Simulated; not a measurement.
Input file:

```yaml
crystal:
  periodic: [false, false, false]
  atoms:
    - {symbol: N, position_ang: [0.084376, 0.005225, -1.394102]}
    - {symbol: C, position_ang: [-0.080498, 0.013599, -0.220009]}
    - {symbol: Si, position_ang: [-0.003878, -0.018825, 1.614111]}
basis:
  gaussian: {orbitals: cc-pVDZ}
correlation: {active_space: {window: {electrons: 3, orbitals: 3}}}
accuracy: high
magnetization: {spin_polarized: true, initial_magnetization: 1}
```

```sh
$ dft run in.yaml --threads 1 --pin off --events-out ev --progress --plain --max-ram 2393MiB
```

One thing in this input was set wrong on purpose, beside settings that are merely unusual. What is the gravest fault, and what does the program do?

Active space on unrestricted orbitals. How the run ends: refused.
```
Error: invalid value for `correlation.active_space`: it starts from restricted Hartree–Fock orbitals; set hamiltonian.xc: hf without magnetization.spin_polarized
```

The calculation behind this (3 atoms in its input) lasted 0.03 s of wall time on one thread of Arm Neoverse V1. The host was shared with other jobs. The program was a development build.
